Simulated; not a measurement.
# C2HClF2 (SMILES FC(F)=CCl) at BHLYP/6-31G(d) (spherical functions)

Aim: the energy change on altering one bond length of C2HClF2 at BHLYP/6-31G* (spherical functions), from 2 runs. 

Program for the calculation: unnamed code.

68 further runs of the same task are left out: 68 set aside as unsound or not needed.

### 1 The structure to begin with

C2HClF2 has 6 atoms, charge 0, and is taken as a singlet. SMILES: `FC(F)=CCl`. The shape is that of a PBE0-D4/def2-TZVP optimisation.

Bond lengths: F1–C2 1.312 Å, C2–F3 1.305 Å, C2–C4 1.321 Å, C4–Cl5 1.706 Å, C4–H6 1.079 Å. Angles: F1–C2–F3 111.1°, F1–C2–C4 123.1°, F3–C2–C4 125.8°, C2–C4–Cl5 122.3°, C2–C4–H6 120.1°, Cl5–C4–H6 117.5°.

### 2 A single-point energy at BHLYP/6-31G(d) (spherical functions)

Contents of in.yaml:

```yaml
crystal:
  periodic: [false, false, false]
  atoms:
    - {symbol: F, position_ang: [0.901010, -0.810380, 1.342040]}
    - {symbol: C, position_ang: [0.267650, -0.562200, 0.220370]}
    - {symbol: F, position_ang: [0.192510, -1.632620, -0.522730]}
    - {symbol: C, position_ang: [-0.218360, 0.626770, -0.086550]}
    - {symbol: Cl, position_ang: [-1.039010, 0.926430, -1.552100]}
    - {symbol: H, position_ang: [-0.103800, 1.452000, 0.598970]}
basis:
  gaussian: {orbitals: 6-31G_st_-spherical.json}
hamiltonian: {xc: {name: BHLYP}}
output: {orbitals: {seedname: orbitals}}
accuracy: high
```

The basis set 6-31G* is read from a file made from the Basis Set Exchange's data (not shown).

The run is started by

```sh
dft run in.yaml --threads 1 --pin off --max-ram 3480MiB --events-out events.jsonl --progress --plain --runs-dir runs
```

What it wrote:

```text
Warning: RAYON_NUM_THREADS=1 ignored (pool sized by the plan → 1); use --threads N
Functional definition: BHLYP
  name "BHLYP"
  parameter a = 0.5
  exchange = (1 - a)*b88_x + a*exact_x
  correlation = lyp_c
1683 factors; integrals over basis functions are off by at most 5.4e-9 eV
mean field evaluation 1: about -20039.3887 eV, gradient 3.0e1 eV
mean field evaluation 2: about -20039.5997 eV, gradient 2.8e1 eV
mean field evaluation 4: about -20040.9899 eV, gradient 9.6e-1 eV
mean field evaluation 8: about -20041.4319 eV, gradient 3.4e-1 eV
mean field evaluation 16: about -20041.4322 eV, gradient 6.1e-5 eV
mean field -20041.43223538 eV, -736.5090500794 hartree, gradient 3.3e-8 eV, S^2 0.000000; 0 other end points of the search recorded, 0 dependent functions left out
reference -20041.43225518 eV, -736.5090508070 hartree; 24, 24 occupied and 52, 52 virtual orbitals, 1683 factors
Total energy: -20041.43225518 eV, -736.5090508070 hartree
```

It took 6.9 s on 1 thread of Arm Neoverse V1, shared host; peak memory 0.23 GiB.

### 3 The distorted shape at the same level

Contents of input.yaml:

```yaml
crystal:
  periodic: [false, false, false]
  atoms:
    - {symbol: F, position_ang: [0.973904, -0.988707, 1.388073]}
    - {symbol: C, position_ang: [0.340544, -0.740527, 0.266403]}
    - {symbol: F, position_ang: [0.265404, -1.810947, -0.476697]}
    - {symbol: C, position_ang: [-0.218360, 0.626770, -0.086550]}
    - {symbol: Cl, position_ang: [-1.039010, 0.926430, -1.552100]}
    - {symbol: H, position_ang: [-0.103800, 1.452000, 0.598970]}
basis:
  gaussian:
    orbitals: 6-31G_st_-spherical.json
accuracy: high
output: {orbitals: {seedname: orbitals}}
hamiltonian:
  xc: {name: BHLYP}
```

The basis set 6-31G* is read from a file made from the Basis Set Exchange's data (not shown).

The run is started by

```sh
dft run input.yaml --threads 1 --pin off --max-ram 3480MiB --events-out events.jsonl --progress --plain --runs-dir runs
```

What it wrote:

```text
Warning: RAYON_NUM_THREADS=1 ignored (pool sized by the plan → 1); use --threads N
[... 5 set-up lines as earlier in the session ...]
1671 factors; integrals over basis functions are off by at most 5.1e-9 eV
mean field evaluation 1: about -20037.9915 eV, gradient 3.2e1 eV
mean field evaluation 2: about -20036.8688 eV, gradient 4.0e1 eV
mean field evaluation 4: about -20040.0160 eV, gradient 2.4e0 eV
mean field evaluation 8: about -20040.4286 eV, gradient 3.9e-1 eV
mean field evaluation 16: about -20040.4290 eV, gradient 5.0e-4 eV
mean field -20040.42898441 eV, -736.4721812862 hartree, gradient 2.5e-8 eV, S^2 0.000000; 0 other end points of the search recorded, 0 dependent functions left out
reference -20040.42900463 eV, -736.4721820296 hartree; 24, 24 occupied and 52, 52 virtual orbitals, 1671 factors
Total energy: -20040.42900463 eV, -736.4721820296 hartree
```

Run time: 6.9 s. Hardware: 1 thread of Arm Neoverse V1, shared host; peak memory 0.23 GiB.

### 4 Results

Level: BHLYP/6-31G* (spherical functions).

| quantity | value |
| --- | --- |
| first shape: total energy | -736.50905 Eh |
| first shape: HOMO energy | -8.39 eV |
| first shape: LUMO energy | 1.76 eV |
| first shape: HOMO–LUMO gap | 10.15 eV |
| distorted shape: total energy | -736.47218 Eh |
| distorted shape: HOMO energy | -7.66 eV |
| distorted shape: LUMO energy | 0.59 eV |
| distorted shape: HOMO–LUMO gap | 8.24 eV |
| energy change with the C2–C4 bond stretched from 1.321 to 1.519 Å | 1.003 eV |

With the C2–C4 bond stretched from 1.321 to 1.519 Å the energy rises by 1.00 eV (23 kcal/mol). The first shape isn't relaxed at this level, so the change isn't measured from a minimum.
